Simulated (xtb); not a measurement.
Input for xtb: GFN2-xTB on ClHO (SMILES OCl).

```
$ xtb mol.xyz --gfn 2 --opt tight --chrg 0 --uhf 0
3

O     -0.32517598     0.45259075    -0.00000000
Cl     1.26472574    -0.12613077     0.00000000
H     -0.93954976    -0.32645998    -0.00000000
```

Task: Predict the final total energy.

Result: -9.0636 hartree.
